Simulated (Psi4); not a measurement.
**HOF (hypofluorous acid) at MP2/aug-cc-pVTZ**

Aim: the energy change on altering one bond length of HOF (hypofluorous acid) at MP2/aug-cc-pVTZ, from 2 runs. 

Program for the calculation: Psi4 1.11.

1 further run of the same task is left out (set aside as unsound or not needed).

**1. Starting point**

The species is HOF (3 atoms), meant as a singlet with charge 0. As SMILES, `OF`. The shape is that of a PBE0-D4/def2-TZVP optimisation.

Bond lengths: O1–F2 1.406 Å, O1–H3 0.969 Å. Angles: F2–O1–H3 99.1°.

**2. The energy at MP2/aug-cc-pVTZ**

The input, job.inp:

```
memory 2.2 GB

molecule {
  0 1
  O
  F 1 1.406397
  H 1 0.969153 2 99.05738
  units angstrom
  symmetry c1
}

set basis aug-cc-pVTZ
set puream true
set e_convergence 1e-09
set d_convergence 1e-08
set scf_type pk
set num_frozen_docc 2
set mp2_type conv

E, wfn = energy("mp2", return_wfn=True)
```

Launch:

```
$ psi4 -n 1 job.inp job.out
```

job.out:

```text
[...]
  Running in c1 symmetry.
[...]
  Nuclear repulsion =   34.062705558208670
[...]
  Multiplicity = 1
[...]
  Nalpha       = 9
  Nbeta        = 9
[...]
    Number of basis functions: 115
[...]
   @RHF iter   1:  -174.78021489492843   -6.97274e-01   2.40209e-03 DIIS/ADIIS
[...]
   @RHF iter  12:  -174.80941434250161   -2.89901e-12   4.40729e-09 DIIS
[...]
    Orbital Energies [Eh]
    ---------------------
    Doubly Occupied:
       1A    -26.350539     2A    -20.693256     3A     -1.658695
       4A     -1.313583     5A     -0.783497     6A     -0.729944
       7A     -0.694617     8A     -0.605396     9A     -0.541527
[...]
  @RHF Final Energy:  -174.80941434250161
   => Energetics <=
    Nuclear Repulsion Energy =             34.0627055582086697
    One-Electron Energy =                -311.0021313375252703
    Two-Electron Energy =                 102.1300114368149536
    Total Energy =                       -174.8094143425016398
[...]
 Multipole Moments:
 ------------------------------------------------------------------------------------
     Multipole            Electronic (a.u.)      Nuclear  (a.u.)        Total (a.u.)
 ------------------------------------------------------------------------------------
 L = 1.  Multiply by 2.5417464519 to convert [e a0] to [Debye]
 Dipole X            :          0.1836801           -0.8972517           -0.7135716
 Dipole Y            :         -1.0376760            1.4689612            0.4312852
 Dipole Z            :          0.0000000            0.0000000            0.0000000
 Magnitude           :                                                    0.8337814
[...]
	SCS-MP2 Total Energy (a.u.)        :  -175.31749119597040
	SOS-MP2 Total Energy (a.u.)        :  -175.31302903328969
	SCSN-MP2 Total Energy (a.u.)       :  -175.03751960509874
[...]
	SOS-PI-MP2 Total Energy (a.u.)     :  -175.35176862488879
[...]
	MP2 Total Energy (a.u.)            :  -175.32641552133171
[...]
```

It took 6 s on 1 thread of Intel Xeon 6975P-C (Granite Rapids), shared host; peak memory 0.9 GiB.

**3. The distorted shape, same level**

The input, job.inp:

```
memory 2.2 GB

molecule {
  O      0.526465    -0.121265     0.279571
  F     -0.126035     1.103695     0.052261
  H     -0.208690    -0.804280    -0.205350
  units angstrom
  symmetry c1
  no_reorient
  no_com
}

set globals {
  basis aug-cc-pVTZ
  puream true
  e_convergence 1e-09
  d_convergence 1e-08
  scf_type pk
  num_frozen_docc 2
  mp2_type conv
}

result, w = energy('mp2', return_wfn=True)
```

Launch:

```
$ psi4 job.inp job.out -n 1
```

job.out:

```text
[...]
  Running in c1 symmetry.
[...]
  Nuclear repulsion =   33.360956473488514
[...]
  Multiplicity = 1
[...]
  Nalpha       = 9
  Nbeta        = 9
[...]
    Number of basis functions: 115
[...]
   @RHF iter   1:  -174.75686170269296   -7.64896e-01   2.40051e-03 DIIS/ADIIS
[...]
   @RHF iter  12:  -174.78874032964632   -8.27072e-12   7.88482e-09 DIIS
[...]
    Orbital Energies [Eh]
    ---------------------
    Doubly Occupied:
       1A    -26.344960     2A    -20.701176     3A     -1.649678
       4A     -1.280540     5A     -0.756505     6A     -0.724499
       7A     -0.685847     8A     -0.585727     9A     -0.535101
[...]
  @RHF Final Energy:  -174.78874032964632
   => Energetics <=
    Nuclear Repulsion Energy =             33.3609564734885140
    One-Electron Energy =                -309.7713290314295591
    Two-Electron Energy =                 101.6216322282947431
    Total Energy =                       -174.7887403296463162
[...]
 Multipole Moments:
 ------------------------------------------------------------------------------------
     Multipole            Electronic (a.u.)      Nuclear  (a.u.)        Total (a.u.)
 ------------------------------------------------------------------------------------
 L = 1.  Multiply by 2.5417464519 to convert [e a0] to [Debye]
 Dipole X            :         -5.7952671            5.4210857           -0.3741814
 Dipole Y            :        -16.1951654           15.4180014           -0.7771640
 Dipole Z            :         -5.0217298            4.7272765           -0.2944533
 Magnitude           :                                                    0.9114266
[...]
	SCS-MP2 Total Energy (a.u.)        :  -175.30354352907426
	SOS-MP2 Total Energy (a.u.)        :  -175.25980541864061
	SCSN-MP2 Total Energy (a.u.)       :  -175.01967755273591
[...]
	SOS-PI-MP2 Total Energy (a.u.)     :  -175.33831626680632
[...]
	MP2 Total Energy (a.u.)            :  -175.31250890177580
[...]
```

Run time: 6.3 s. Hardware: 1 thread of Intel Xeon 6975P-C (Granite Rapids), shared host; peak memory 0.88 GiB.

**4. Outcome**

At MP2/aug-cc-pVTZ, 2 core orbitals frozen:

| quantity | value |
| --- | --- |
| first shape: total energy | -175.32642 Eh |
| first shape: HOMO energy (Hartree–Fock orbitals) | -14.74 eV |
| first shape: LUMO energy (Hartree–Fock orbitals) | 0.79 eV |
| first shape: HOMO–LUMO gap (Hartree–Fock orbitals) | 15.53 eV |
| first shape: correlation energy (2 core orbitals frozen) | -517.0 mEh |
| distorted shape: total energy | -175.31251 Eh |
| distorted shape: HOMO energy (Hartree–Fock orbitals) | -14.56 eV |
| distorted shape: LUMO energy (Hartree–Fock orbitals) | 0.69 eV |
| distorted shape: HOMO–LUMO gap (Hartree–Fock orbitals) | 15.25 eV |
| distorted shape: correlation energy (2 core orbitals frozen) | -523.8 mEh |
| energy change with the O1–H3 bond stretched from 0.969 to 1.115 Å | 0.378 eV |

**Reading.** With the O1–H3 bond stretched from 0.969 to 1.115 Å the energy rises by 0.38 eV (8.7 kcal/mol). The first shape isn't relaxed at this level, so the change isn't measured from a minimum.
